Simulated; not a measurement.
A first try at vertical spin-state energies of C2H4OS, SMILES O=CCS, using the Python package of the program (0.2.0).

The script, `c2h4os_spin.py`:
```python
"""Gap between spin states of C2H4OS at one geometry."""

import dft as az
from ase import Atoms

atoms = Atoms(["O", "C", "C", "S", "H", "H", "H", "H"], positions=[
    (-1.4011, 0.2552, -0.9582),
    (-0.4097, 0.755, -0.5138),
    (0.5521, 0.001, 0.3219),
    (-0.0501, -1.5023, 1.0256),
    (-0.0991, 1.7816, -0.781),
    (1.4505, -0.2295, -0.2868),
    (0.937, 0.6478, 1.1594),
    (-0.8874, -1.7659, -0.023),
])
c2h4os = az.Crystal.molecule_from_ase(atoms)

calculation = c2h4os.calculation()
calculation = calculation.basis(gaussian="def2-TZVP")
calculation = calculation.functional("cam_b3lyp")
calculation = calculation.hubbard("O", "p", u_eff=4.0)
found = {}
for unpaired in [0, 2]:
    data = calculation.spin("collinear", total=unpaired).run().report
    s = unpaired / 2
    found[unpaired] = data["free_energy_ev"]
    print(f"2S+1 = {unpaired + 1}: E = {found[unpaired]:.5f} eV, <S^2> = {abs(data['mean_field']['state']['spin_squared']):.3f} (pure state {s * (s + 1):.2f})")
lowest = min(found, key=found.get)
for unpaired, e in found.items():
    print(f"multiplicity {unpaired + 1}: {(e - found[lowest]):.3f} eV above the lowest")
```

```console
$ python c2h4os_spin.py
Traceback (most recent call last):
  File "c2h4os_spin.py", line 24, in <module>
    data = calculation.spin("collinear", total=unpaired).run().report
           ~~~~~~~~~~~~~~~~~~~~~~~~~~~~~~~~~~~~~~~~~~~~~~~~~^^
  ...
dft.RefusalError: invalid value for `basis.gaussian`: such a run doesn't read hamiltonian.hubbard; remove what it names
$ echo $?
1
```
(Library frames cut from the traceback.)

What is wrong, and how is it mended?

The fault: a Hubbard U isn't read in a Gaussian basis. Mended:

```diff
--- before
+++ after
@@ -20,3 +20,2 @@
 calculation = calculation.functional("cam_b3lyp")
-calculation = calculation.hubbard("O", "p", u_eff=4.0)
 found = {}
```

With that change:

Output of `python c2h4os_spin.py`:
```text
2S+1 = 1: E = -15021.46509 eV, <S^2> = 0.000 (pure state 0.00)
2S+1 = 3: E = -15017.60199 eV, <S^2> = 2.007 (pure state 2.00)
multiplicity 1: 0.000 eV above the lowest
multiplicity 3: 3.863 eV above the lowest
```

Reading the output:
- Total energies depend on the basis set; only differences at equal settings carry meaning.
- The geometry is a force-field or estimated start, not a minimum of this method, and the basis set is short of its limit. All parts are taken at fixed geometry, without zero-point energy.
- Wall time of the script: 11 s on 1 thread of Intel(R) Xeon(R) 6975P-C (Granite Rapids), with other jobs on the host, peak memory 0.47 GiB.
